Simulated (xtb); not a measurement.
# GFN1-xTB run of C3H6OS (mercaptoacetone), part 2 of 2

xtb 6.7.1. The steps go on from the part before.

### 3 The triplet, same level

Input file input.xyz:

```xyz
11

C     -0.772620    -0.195110     1.096460
C     -0.219620     0.798270     0.105190
O     -0.178950     1.980290     0.319310
C      0.301360     0.203730    -1.186210
S      1.962200    -0.508500    -0.887710
H     -0.641670    -1.224340     0.775610
H     -0.300350    -0.043250     2.064850
H     -1.834970     0.008180     1.222180
H      0.457020     0.983600    -1.930380
H     -0.347730    -0.578090    -1.578530
H      1.575330    -1.424770    -0.000760
```

Command:

```sh
$ xtb -u 2 --gfn 1 --grad -- input.xyz > out.txt
```

Output:

```text
* xtb version 6.7.1
   ID    Z sym.   atoms
    1    6 C      1, 2, 4
    2    8 O      3
    3   16 S      5
    4    1 H      6-11

           -------------------------------------------------
          |                Calculation Setup                |
           -------------------------------------------------

          program call               : xtb -u 2 --gfn 1 --grad -- input.xyz
          coordinate file            : input.xyz
          omp threads                :                     1

           -------------------------------------------------
          |                 G F N 1 - x T B                 |
           -------------------------------------------------

      * Hamiltonian:
        H0-scaling (s, p, d)           1.850000    2.250000    2.000000
        zeta-weighting                 0.000000
      * Dispersion:
        s8                             2.400000
        a1                             0.630000
        a2                             5.000000
        s9                             0.000000
      * Repulsion:
        kExp                           1.500000
        rExp                           1.000000
      * Coulomb:
        alpha                          2.000000
        third order                    atomic
        anisotropic                    false
      * Halogen bond correction:
        rad-scale                      1.300000
        damping                        0.440000

          ...................................................
          :                      SETUP                      :
          :.................................................:
          :  # basis functions                  38          :
          :  # atomic orbitals                  37          :
          :  # shells                           23          :
          :  # electrons                        30          :
          :  # halogen bonds                     0          :
          :  max. iterations                   250          :
          :  Hamiltonian                  GFN1-xTB          :
          :  restarted?                      false          :
          :  GBSA solvation                  false          :
          :  PC potential                    false          :
          :  electronic temp.          300.0000000     K    :
          :  accuracy                    1.0000000          :
          :  -> integral cutoff          0.2500000E+02      :
          :  -> integral neglect         0.1000000E-07      :
          :  -> SCF convergence          0.1000000E-05 Eh   :
          :  -> wf. convergence          0.2000000E-04 e    :
          :  Broyden damping             0.4000000          :
          :  net charge                          0          :
          :  unpaired electrons                  2          :
          ...................................................

 iter      E             dE          RMSdq      gap      omega  full diag
   1    -17.8668547 -0.178669E+02  0.777E+00    1.68       0.0  T
   2    -17.6775175  0.189337E+00  0.502E+00    1.20       1.0  T
   3    -17.5721532  0.105364E+00  0.538E+00    3.82       1.0  T
   4    -17.7936960 -0.221543E+00  0.258E+00    2.59       1.0  T
   5    -17.9691353 -0.175439E+00  0.101E+00    1.51       1.0  T
   6    -17.9687218  0.413552E-03  0.103E+00    1.50       1.0  T
   7    -17.9731888 -0.446703E-02  0.465E-01    1.50       1.0  T
   8    -17.9752180 -0.202917E-02  0.155E-01    1.59       1.0  T
   9    -17.9758478 -0.629827E-03  0.254E-02    1.56       1.2  T
  10    -17.9756149  0.232889E-03  0.102E-01    1.54       1.0  T
  11    -17.9758448 -0.229859E-03  0.260E-02    1.57       1.2  T
  12    -17.9758603 -0.155253E-04  0.724E-03    1.56       4.2  T
  13    -17.9758615 -0.117862E-05  0.181E-03    1.56      16.7  T
  14    -17.9758616 -0.714357E-07  0.314E-04    1.56      95.9  T
  15    -17.9758616 -0.188739E-08  0.176E-04    1.56     171.6  T
  16    -17.9758616 -0.753325E-09  0.159E-05    1.56    1894.9  T

   *** convergence criteria satisfied after 16 iterations ***

         #    Occupation            Energy/Eh            Energy/eV
      -------------------------------------------------------------
         1        2.0000           -0.9010038             -24.5176
       ...           ...                  ...                  ...
        10        2.0000           -0.5251279             -14.2895
        11        2.0000           -0.5211167             -14.1803
        12        2.0000           -0.5166094             -14.0577
        13        2.0000           -0.5135149             -13.9735
        14        2.0000           -0.4523836             -12.3100
        15        1.0000           -0.4231818             -11.5154
        16        1.0000           -0.2630620              -7.1583 (HOMO)
        17                         -0.2057145              -5.5978 (LUMO)
        18                         -0.1709428              -4.6516
        19                         -0.1370204              -3.7285
        20                         -0.1173462              -3.1932
        21                         -0.1070864              -2.9140
       ...                                ...                  ...
        37                          0.7420827              20.1931
      -------------------------------------------------------------
                  HL-Gap            0.0573475 Eh            1.5605 eV
             Fermi-level           -0.3360855 Eh           -9.1454 eV

 transition dipole moment (au) for excitation:          15          16
     X       Y       Z
  -0.2807   0.1330   0.0302  total (au/Debye):    0.312   0.793
 dE (eV)             :    4.357
 oscillator strength :  0.14701E-01

 SCC (total)                   0 d,  0 h,  0 min,  0.012 sec
 SCC setup                      ...        0 min,  0.000 sec (  0.766%)
 Dispersion                     ...        0 min,  0.000 sec (  0.360%)
 classical contributions        ...        0 min,  0.000 sec (  0.179%)
 integral evaluation            ...        0 min,  0.002 sec ( 17.609%)
 iterations                     ...        0 min,  0.004 sec ( 29.021%)
 molecular gradient             ...        0 min,  0.004 sec ( 32.427%)
 printout                       ...        0 min,  0.002 sec ( 19.558%)

         :::::::::::::::::::::::::::::::::::::::::::::::::::::
         ::                     SUMMARY                     ::
         :::::::::::::::::::::::::::::::::::::::::::::::::::::
         :: total energy             -17.809280602684 Eh    ::
         :: gradient norm              0.137900860409 Eh/a0 ::
         :: HOMO-LUMO gap              1.560504585087 eV    ::
         ::.................................................::
         :: SCC energy               -17.975861559093 Eh    ::
         :: -> electrostatic           0.047852728817 Eh    ::
         :: repulsion energy           0.170513797562 Eh    ::
         :: dispersion energy         -0.003932841152 Eh    ::
         :: halogen bond corr.         0.000000000000 Eh    ::
         :: add. restraining           0.000000000000 Eh    ::
         :: total charge               0.000000000000 e     ::
         :::::::::::::::::::::::::::::::::::::::::::::::::::::

           -------------------------------------------------
          |                Property Printout                |
           -------------------------------------------------

    * Orbital Energies and Occupations

         #    Occupation            Energy/Eh            Energy/eV
      -------------------------------------------------------------
         1        2.0000           -0.9010038             -24.5176
       ...           ...                  ...                  ...
         4        2.0000           -0.6574248             -17.8894
         5        2.0000           -0.6073371             -16.5265
         6        2.0000           -0.5823594             -15.8468
         7        2.0000           -0.5796170             -15.7722
         8        2.0000           -0.5721627             -15.5693
         9        2.0000           -0.5448065             -14.8249
        10        2.0000           -0.5251279             -14.2895
        11        2.0000           -0.5211167             -14.1803
        12        2.0000           -0.5166094             -14.0577
        13        2.0000           -0.5135149             -13.9735
        14        2.0000           -0.4523836             -12.3100
        15        1.0000           -0.4231818             -11.5154
        16        1.0000           -0.2630620              -7.1583 (HOMO)
        17                         -0.2057145              -5.5978 (LUMO)
        18                         -0.1709428              -4.6516
        19                         -0.1370204              -3.7285
        20                         -0.1173462              -3.1932
        21                         -0.1070864              -2.9140
        22                         -0.0829644              -2.2576
        23                         -0.0722568              -1.9662
        24                         -0.0697097              -1.8969
        25                         -0.0686737              -1.8687
        26                         -0.0611909              -1.6651
        27                         -0.0567544              -1.5444
       ...                                ...                  ...
        37                          0.7420827              20.1931
      -------------------------------------------------------------
                  HL-Gap            0.0573475 Eh            1.5605 eV
             Fermi-level           -0.3360855 Eh           -9.1454 eV

  Mulliken/CM5 charges         n(s)   n(p)   n(d)
     1C    -0.08806 -0.23153   1.023  3.065  0.000
     2C     0.25339  0.27388   0.988  2.759  0.000
     3O    -0.47093 -0.52168   1.739  4.732  0.000
     4C     0.01160 -0.07489   1.071  2.918  0.000
     5S    -0.08341 -0.17243   1.927  4.110  0.047
     6H     0.02340  0.07732   0.977  0.000  0.000
     7H     0.05498  0.10936   0.945  0.000  0.000
     8H     0.05463  0.10868   0.945  0.000  0.000
     9H     0.06507  0.12506   0.935  0.000  0.000
    10H     0.03932  0.09651   0.961  0.000  0.000
    11H     0.14001  0.20973   0.860  0.000  0.000

Wiberg/Mayer (AO) data.
largest (>0.10) Wiberg bond orders for each atom

 ---------------------------------------------------------------------------
     #   Z sym  total        # sym  WBO       # sym  WBO       # sym  WBO
 ---------------------------------------------------------------------------
     1   6 C    3.984 --     6 H    0.987     7 H    0.970     8 H    0.967
                             2 C    0.913
     2   6 C    3.664 --     3 O    1.580     4 C    0.948     1 C    0.913
                             5 S    0.174
     3   8 O    2.024 --     2 C    1.580     5 S    0.257
     4   6 C    3.954 --     9 H    0.975    10 H    0.966     2 C    0.948
                             5 S    0.948
     5  16 S    2.457 --    11 H    0.970     4 C    0.948     3 O    0.257
                             2 C    0.174
     6   1 H    1.006 --     1 C    0.987
     7   1 H    1.005 --     1 C    0.970
     8   1 H    1.007 --     1 C    0.967
     9   1 H    1.014 --     4 C    0.975
    10   1 H    1.025 --     4 C    0.966
    11   1 H    1.001 --     5 S    0.970
 ---------------------------------------------------------------------------

Topologies differ in total number of bonds
Writing topology from bond orders to xtbtopo.mol

 dipole moment from electron density (au)
     X       Y       Z
  -0.1253  -1.9148  -0.2859  total (Debye):    4.931

           -------------------------------------------------
          | TOTAL ENERGY              -17.809280602684 Eh   |
          | GRADIENT NORM               0.137900860409 Eh/α |
          | HOMO-LUMO GAP               1.560504585087 eV   |
           -------------------------------------------------

------------------------------------------------------------------------
------------------------------------------------------------------------
 total:
 * wall-time:     0 d,  0 h,  0 min,  0.019 sec
 *  cpu-time:     0 d,  0 h,  0 min,  0.019 sec
 * ratio c/w:     1.000 speedup
 SCF:
 * wall-time:     0 d,  0 h,  0 min,  0.012 sec
 *  cpu-time:     0 d,  0 h,  0 min,  0.012 sec
 * ratio c/w:     1.000 speedup
```

Standard error:

```text
normal termination of xtb
```

Wall time 0.038 s (1 thread of Intel Xeon Platinum 8375C at 2.90GHz (Ice Lake), shared host).

### 4 Outcome

The summary covers parts 1 to 2.

At GFN1-xTB:

| quantity | value |
| --- | --- |
| singlet: total energy | -17.95985 Eh |
| singlet: dipole moment | 4.40 D |
| singlet: HOMO energy | -11.27 eV |
| singlet: LUMO energy | -7.80 eV |
| singlet: HOMO–LUMO gap | 3.47 eV |
| singlet: dispersion energy | -10.33 kJ/mol |
| singlet: largest force on an atom | 0.348 eV/Å |
| triplet: total energy | -17.80928 Eh |
| triplet: dipole moment | 4.93 D |
| triplet: HOMO energy (partly filled) | -7.16 eV |
| triplet: LUMO energy | -5.60 eV |
| triplet: dispersion energy | -10.33 kJ/mol |
| triplet: largest force on an atom | 4.908 eV/Å |
| vertical energy of the triplet above the singlet | 4.097 eV |

In words: The method runs without spin polarisation, so open shells lack the exchange term that lowers high spin: such gaps come out too high and can have the wrong sign. The largest force (singlet) is 0.35 eV/Å: the shape isn't a stationary point for this species at this level. At this shape the triplet lies 4.10 eV (395 kJ/mol) above the singlet.
